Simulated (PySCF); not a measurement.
**C3H8N (SMILES C[C](C)N): levels of theory compared**

Aim: a comparison of 6 runs (UCAM-B3LYP/STO-3G, UCAM-B3LYP/3-21G, UCAM-B3LYP/6-31G, UCAM-B3LYP/6-31G*, UCAM-B3LYP/6-31G**, UCAM-B3LYP/6-311G**) of C3H8N. The job is set up through a Python script.

The results are computed with PySCF 2.14.0.

## Step 1: The system as given

The species is C3H8N (12 atoms), meant as a doublet with charge 0. SMILES: `C[C](C)N`. The shape is that of a GFN2-xTB optimisation. This is one conformer, not always the lowest.

Bond lengths: C1–C2 1.490 Å, C2–C3 1.490 Å, C2–N4 1.407 Å, C1–H5 1.090 Å, C1–H6 1.088 Å, C1–H7 1.098 Å, C3–H8 1.089 Å, C3–H9 1.099 Å, C3–H10 1.090 Å, N4–H11 1.011 Å, N4–H12 1.011 Å. Some angles: C1–C2–C3 119.3°, C1–C2–N4 116.4°, C3–C2–N4 116.5°, C2–C1–H5 110.8°, C2–C1–H6 110.1°, C2–C1–H7 112.3°, C2–C3–H8 110.1°, C2–C3–H9 112.4°, C2–C3–H10 110.8°, C2–N4–H11 113.4°.

## Step 2: A single-point energy at UCAM-B3LYP/STO-3G (run 1)

The input, calc.py:

```python
from pyscf import gto, dft

mol = gto.M(
    atom='''
C     -0.490830     1.103970    -0.719710
C     -0.193520    -0.140970     0.043480
C      0.802910    -0.098490     1.150660
N     -0.287450    -1.350680    -0.669750
H     -1.389490     0.981070    -1.324150
H     -0.644570     1.935270    -0.034120
H      0.326290     1.382270    -1.398750
H      0.606890     0.754630     1.797660
H      1.833440    -0.003070     0.782340
H      0.753700    -1.007630     1.749600
H     -0.238240    -2.170320    -0.079330
H     -1.079120    -1.386050    -1.297930
''',
    max_memory=1860,
    basis='sto-3g',
    verbose=4,
    spin=1,
)

mf = dft.UKS(mol)
mf.xc = 'cam-b3lyp'
mf.conv_tol = 1e-10
mf.grids.level = 4
mf.kernel()
if not mf.converged:
    mf = mf.newton().run(mf.mo_coeff, mf.mo_occ)

e_tot = mf.e_tot
print('Final energy', e_tot)
```

Launch:

```
OMP_NUM_THREADS=1 python calc.py
```

What it wrote:

```text
PySCF version 2.14.0

[... 61 lines left out ...]
WARN: HOMO -0.0316033307137343 >= LUMO -0.0316033307137346
[... 42 lines left out ...]
converged SCF energy = -171.565839728784  <S^2> = 0.7525238  2S+1 = 2.0025222
Final energy -171.56583972878417
```

Wall time 9.6 s (1 thread of Arm Neoverse V2, shared host); peak memory 0.25 GiB.

## Step 3: The energy at UCAM-B3LYP/3-21G (run 2)

The input, input.py:

```python
from pyscf import gto, dft

mol = gto.M(
    atom='''
C   -0.490830   1.103970  -0.719710
C   -0.193520  -0.140970   0.043480
C    0.802910  -0.098490   1.150660
N   -0.287450  -1.350680  -0.669750
H   -1.389490   0.981070  -1.324150
H   -0.644570   1.935270  -0.034120
H    0.326290   1.382270  -1.398750
H    0.606890   0.754630   1.797660
H    1.833440  -0.003070   0.782340
H    0.753700  -1.007630   1.749600
H   -0.238240  -2.170320  -0.079330
H   -1.079120  -1.386050  -1.297930
''',
    charge=0,
    basis='3-21g',
    spin=1,
    verbose=3,
    max_memory=1860,
)

mf = dft.UKS(mol)
mf.xc = 'cam-b3lyp'
mf.conv_tol = 1e-10
mf.grids.level = 4
mf.kernel()
if not mf.converged:
    mf = mf.newton().run(mf.mo_coeff, mf.mo_occ)

e_tot = mf.e_tot
print('E = %.10f Eh' % e_tot)
```

Launch:

```
OMP_NUM_THREADS=1 python input.py
```

What it wrote:

```text
WARN: HOMO -0.0936667674190859 >= LUMO -0.0936667674190881

converged SCF energy = -172.777203423337  <S^2> = 0.75325686  2S+1 = 2.0032542
E = -172.7772034233 Eh
```

It took 16 s on 1 thread of Arm Neoverse V2, shared host; peak memory 0.32 GiB.

Runs 3 to 5 aren't shown in full; the table further down has their settings and results.

## Step 4: A single-point energy at UCAM-B3LYP/6-311G(d,p) (run 6)

The input, run.py:

```python
from pyscf import gto, dft

molecule = gto.M(
    atom='''
C     -0.927534     2.086201    -1.360055
C     -0.365700    -0.266395     0.082165
C      1.517280    -0.186119     2.174432
N     -0.543202    -2.552415    -1.265644
H     -2.625756     1.853954    -2.502281
H     -1.218061     3.657130    -0.064477
H      0.616599     2.612112    -2.643254
H      1.146856     1.426044     3.397085
H      3.464699    -0.005801     1.478408
H      1.424287    -1.904145     3.306265
H     -0.450208    -4.101310    -0.149912
H     -2.039241    -2.619255    -2.452732
''',
    max_memory=1860,
    basis='6-311g**',
    spin=1,
    verbose=4,
    charge=0,
    unit='bohr',
)

ks = dft.UKS(molecule, xc='cam-b3lyp')
ks.grids.level = 4
ks.conv_tol = 1e-10
ks.kernel()
if not ks.converged:
    ks = ks.newton().run(ks.mo_coeff, ks.mo_occ)

energy = ks.e_tot
print(f'total energy: {energy:.8f} hartree')
```

Launch:

```
OMP_NUM_THREADS=1 python run.py
```

What it wrote:

```text
PySCF version 2.14.0

[... 110 lines left out ...]
converged SCF energy = -173.787711707629  <S^2> = 0.75383985  2S+1 = 2.0038362
total energy: -173.78771171 hartree
```

Run time: 64 s. Hardware: 1 thread of Arm Neoverse V2, shared host; peak memory 0.68 GiB.

## Step 5: Overview of the runs

```tsv
run	level	energy (Eh)	dipole moment (D)	HOMO energy (eV)	LUMO energy (eV)	wall time
1	UCAM-B3LYP/STO-3G	-171.565840	1.09	-2.79	4.83	9.6 s
2	UCAM-B3LYP/3-21G	-172.777203	1.13	-4.65	2.00	16 s
3	UCAM-B3LYP/6-31G	-173.685220	1.14	-4.85	1.81	19 s
4	UCAM-B3LYP/6-31G* (spherical functions)	-173.727637	1.04	-4.90	1.79	29 s
5	UCAM-B3LYP/6-31G** (spherical functions)	-173.742349	1.01	-4.91	1.78	43 s
6	UCAM-B3LYP/6-311G**	-173.787712	1.01	-5.15	1.38	64 s
```

## Step 6: Results

```
                                 quantity          value
                      run 6: total energy  -173.78771 Eh
                     run 6: dipole moment         1.01 D
run 6: HOMO energy (highest over α and β)       -5.15 eV
 run 6: LUMO energy (lowest over α and β)        1.38 eV
                              run 6: ⟨S²⟩          0.754
```

The dipole moment (its size) runs from 1.01 D (UCAM-B3LYP/6-31G**) to 1.14 D (UCAM-B3LYP/6-31G). In run 1 the basis is minimal, so the values are rough. All runs together took 3 min, the longest 64 s.
